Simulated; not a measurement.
Relaxation of CH$_{2}$ClFO$_{2}$ (7 atoms, charge 0, multiplicity 1), to a largest force component of 0.015 eV/Å in at most 40 steps.

All numbers below come from RKS PBE-D4/def2-SVP.

```xyz
7
Properties=species:S:1:pos:R:3
O -0.981 0.103 0.772
C -0.055 -0.066 -0.216
O -0.160 0.984 -1.082
F 1.169 0.059 0.285
Cl -0.242 -1.590 -1.065
H -1.133 1.127 0.741
H 0.510 1.629 -0.769
```

Question: Where does it end, and by what steps?

Answer: The forces met the threshold. After 11 steps the energy has fallen by 0.492 eV; H7 moved furthest, 0.75 Å.

| step | energy less start (eV) | largest force component (eV/Å) | accepted |
| --- | --- | --- | --- |
| 0 | 0.0000 | 2.355 | yes |
| 1 | -0.2967 | 0.976 | yes |
| 2 | -0.3492 | 0.368 | yes |
| 3 | -0.3746 | 0.417 | yes |
| 4 | -0.4079 | 0.461 | yes |
| 5 | -0.4223 | 0.850 | yes |
| 6 | -0.4430 | 0.995 | yes |
| 7 | -0.4207 | 1.479 | no |
| 8 | -0.4890 | 0.094 | yes |
| 9 | -0.4909 | 0.112 | yes |
| 10 | -0.4915 | 0.034 | yes |
| 11 | -0.4916 | 0.005 | yes |

```xyz
7
Properties=species:S:1:pos:R:3
O -1.095 0.034 0.746
C -0.066 0.088 -0.132
O -0.141 1.235 -0.873
F 1.155 0.042 0.514
Cl -0.121 -1.411 -1.165
H -1.289 0.959 1.001
H 0.664 1.298 -1.424
```

Time of the run: 17 s on 1 CPU thread of a shared host.
